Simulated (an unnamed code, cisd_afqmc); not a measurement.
System: C₂H₃, charge 0, doublet. C2H3 (SMILES [CH]=C, doublet).
B3LYP-D3(BJ)/def2-TZVP minimum from the unnamed code:
```xyz
5

C      0.0510    -0.5838    -0.0118
C      0.0446     0.7173     0.0179
H     -0.8735    -1.1638    -0.0541
H      0.9720    -1.1602     0.0038
H     -0.6722     1.5232     0.0139
```
Charge 0, spin multiplicity 2.

Atomisation energy term by term, kcal/mol (programs: unnamed code, cisd_afqmc). Radicals and triplets start from unrestricted determinants; spin-orbit coupling is neglected. Cores are frozen in correlated methods. Rows without X2C or -DK are non-relativistic. AFQMC/CISD: phaseless, guided by CISD from CCSD amplitudes; bars are statistical, one sigma. Outlying blocks are dropped, and bars are widened where a walk drifts. Over all cases where full CI ran beside it in this data, AFQMC minus full CI had a median of +0.1 mEh and passed +0.4 mEh in a tenth of the cases. CBS(X,Y): correlation extrapolated as X^-3, Hartree-Fock from the larger set (Q,5: extrapolated as (X+1)exp(-9√X)). A bracket is a step between two methods taken in the basis named. 'core' is core correlation in cc-pwCVTZ, 'X2C' scalar relativity in cc-pVTZ-DK, both at CCSD(T). For partners of very few electrons the exact lower level stands in for a higher one. The UHF reference of C2H3 ([CH]=C, doublet) is spin-contaminated (<S^2> up to 0.19 over the pure value in the sets run).

```json
[
 {"term": "Hartree-Fock", "basis": "CBS(cc-pVQZ,cc-pV5Z)", "kcal/mol": "338.06"},
 {"term": "CCSD correlation", "basis": "CBS(cc-pVQZ,cc-pV5Z)", "kcal/mol": "98.62"},
 {"term": "(T)", "basis": "CBS(cc-pVQZ,cc-pV5Z)", "kcal/mol": "6.66"},
 {"term": "CCSDT(Q) - CCSD(T)", "basis": "cc-pVTZ", "kcal/mol": "0.55"},
 {"term": "core correlation", "basis": "cc-pwCVTZ", "kcal/mol": "2.08"},
 {"term": "scalar relativity", "basis": "X2C, cc-pVTZ-DK", "kcal/mol": "-0.30"},
 {"term": "minus zero-point energy", "basis": "B3LYP-D3(BJ)/def2-TZVP, harmonic", "kcal/mol": "-22.86"},
 {"term": "sum: D0", "basis": "", "kcal/mol": "422.8"}
]
```

The step beyond CCSD(T) by other levels: AFQMC/CISD in cc-pVDZ 0.58 ± 0.22; CCSDT(Q) in cc-pVDZ 0.73 kcal/mol.
